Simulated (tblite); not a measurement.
C₄H₈S.
Numbering: `[CH2:1]=[CH:2][S:3][CH2:4][CH3:5]` (hydrogens: H6, H7 on C1; H8 on C2; H9, H10 on C4; H11, H12, H13 on C5)

Cartesian coordinates in Å at the GFN2-xTB level; atoms count from 1:
```xyz
13
C4H8S angstrom
C      1.8196    0.7316    0.0669
C      1.6139   -0.3852    0.7452
S      0.2853   -1.5165    0.6255
C     -0.8452   -0.7661   -0.5965
C     -1.6717    0.3574    0.0007
H      1.1466    1.1034   -0.6851
H      2.7002    1.3229    0.2491
H      2.3142   -0.7326    1.4898
H     -0.2447   -0.4338   -1.4422
H     -1.4816   -1.5895   -0.9195
H     -2.3342    0.7747   -0.7556
H     -1.0307    1.1503    0.3799
H     -2.2761   -0.0161    0.8241
```

All values are computed: GFN2-xTB (tblite) harmonic vibrations without scaling, gas phase. This tight-binding method is rough: wavenumbers can miss measured ones by several per cent, in bad cases by 10 to 20. One conformer, not necessarily the lowest.

Harmonic wavenumbers (cm⁻¹): 97.5, 150.7, 182.8, 254.8, 316.3, 426.9, 560.0, 670.2, 720.0, 788.5, 836.5, 979.9, 1001.2, 1013.8, 1035.9, 1080.8, 1222.8, 1247.0, 1256.9, 1394.7, 1407.4, 1453.5, 1487.0, 1498.8, 1653.0, 2989.7, 3001.9, 3022.1, 3039.6, 3045.1, 3080.4, 3111.6, 3136.7.

A = 5528, B = 3151, C = 2259 MHz; mass 88.035 u (most abundant isotopes); point group C1, symmetry number 1.

What is the zero-point energy?

Half the sum of the wavenumbers: 23582 cm⁻¹ = 67.42 kcal/mol.

Entropy at 500 K, 1 bar (ideal gas, RRHO, classical rotation)?

Translation 41.93, rotation 28.05, vibration 26.41: S = 96.4 cal/(mol K).

And Cp and H(500 K) − H(0)?

Cp = 37.05 cal/(mol K), of which vibrations give 29.10 (their classical limit is 33 R = 65.6); H(500 K) − H(0) = 11.19 kcal/mol without the zero-point energy, 7.22 from vibrations.

What must be added to the electronic energy to get the Gibbs energy at 500 K and 1 bar?

ZPE + [H(500 K) − H(0)] − T·S = 67.42 + 11.19 − 48.20 = 30.41 kcal/mol.

Which modes carry the vibrational entropy at 500 K?

97.5 cm⁻¹: 4.52; 150.7 cm⁻¹: 3.66; 182.8 cm⁻¹: 3.29; 254.8 cm⁻¹: 2.65; 316.3 cm⁻¹: 2.24; 426.9 cm⁻¹: 1.70 cal/(mol K); the other 27 give 8.36 together.

How do the functions run with temperature in this model?

```
 T (K)  S (cal/(mol K))  Cp (cal/(mol K))  H − H(0) (kcal/mol)  G − H(0) (kcal/mol)  ln q(vib)
   150             66.5              16.5                 1.77                -8.20       1.12
   250             76.2              22.3                 3.70               -15.35       2.46
298.15             80.4              25.3                 4.84               -19.12       3.13
   400             88.7              31.6                 7.75               -27.74       4.58
   600            103.6              41.6                15.13               -47.00       7.48
   900            122.4              51.5                29.21               -81.00      11.72
```

q(vib) and H(0) count from the zero-point level.

Hindered rotation and anharmonicity are outside this model. Other conformers, if any are populated, would add a mixing term that is left out. The structure is chiral; the term R ln 2 for an equal mix with its mirror image is left out.
